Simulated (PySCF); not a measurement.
Fill in the blanks.

Compound: methyl propiolate, C₄H₄O₂.
InChI=1S/C4H4O2/c1-3-4(5)6-2/h1H,2H3

Conformer (atom-mapped SMILES and torsion angles): `[CH:1]#[C:2][C:3](=[O:4])[O:5][CH3:6]`: C2–C3–O5–C6 180°.

| property | level | value |
| --- | --- | --- |
| point group of the GFN2-xTB geometry | GFN2-xTB | Cs |
| rotational constants A, B, C of the GFN2-xTB geometry | GFN2-xTB | ? |
| dipole moment | PBE0/def2-SVPD | 1.90 D |
| HOMO energy | PBE0/def2-SVPD | -8.41 eV |
| LUMO energy | PBE0/def2-SVPD | -1.45 eV |
| lowest singlet excitation | TDDFT PBE0/def2-SVPD | 4.94 eV (251 nm, f = 0.000) |
| strongest line among the 8 lowest singlet transitions | TDDFT PBE0/def2-SVPD | S4 at 6.89 eV (180 nm, f = 0.092) |
| lowest triplet excitation (Tamm–Dancoff) | TDA PBE0/def2-SVPD | 4.47 eV |
| static isotropic polarisability | PBE0/def2-SVPD | ? |
| electronic spatial extent ⟨r²⟩ about the centre of nuclear charge | PBE0/def2-SVPD | 594 bohr² |
| 13C chemical shifts (computed TMS as zero) by class | GIAO PBE0/pcSseg-1 | 159.9 (1 C), 82.0 (1 C), 79.6 (1 C), 54.0 (1 C) ppm |
| 1H chemical shifts (computed TMS as zero) by class | GIAO PBE0/pcSseg-1 | ? |
| isotropic shieldings of nuclei other than C and H, by class | GIAO PBE0/pcSseg-1 | ? |
| largest of the computed one-bond spin–spin couplings (means over like bonds) | B3LYP/pcJ-1, spin–dipole term left out | 13C–1H +270.5, 13C–13C +203.5, 13C–1H +151.8 (×3), 13C–13C +136.4, 17O–13C +29.4, 17O–13C +27.7, 17O–13C +21.1 Hz |

Electronic properties: PySCF, gas phase, density fitting. One conformer (not necessarily the lowest) at the GFN2-xTB geometry, without solvent or vibrations. NMR classes are plain means over equivalent atoms (diastereotopic ones count apart unless rotation or inversion swaps them), as if these changed places fast; in this geometry the members of some classes differ.

Task: Give the static isotropic polarisability.

Result: 54.3 au.

Task: What are the isotropic shieldings of nuclei other than C and H, by class?

Result: -127 (1 O), 133 (1 O) ppm.

Task: What are the rotational constants A, B, C of the GFN2-xTB geometry?

Result: 9.683, 2.448, 1.978 GHz.

Task: The 1H chemical shifts (computed TMS as zero) by class?

Result: 3.92 (3 H), 2.20 (1 H) ppm.

The principal polarisabilities are 37.1, 48.1 and 77.8 au; their mean is the isotropic value. The vertical singlet–triplet gap S1 − T1 is 0.47 eV (TDDFT singlet less Tamm–Dancoff triplet; S1: HOMO→LUMO, weight 0.98; T1: HOMO→LUMO, weight 0.95). No computed singlet falls in the visible range (750 to 380 nm, 1.65 to 3.26 eV); S1 lies 1.68 eV above its blue end. In atomic units the dipole is 0.75 e·bohr (1 au = 2.5417 D).

For the spin–spin coupling job (B3LYP/pcJ-1), on Arm Neoverse V1, one thread (shared host), this took 16 s wall.
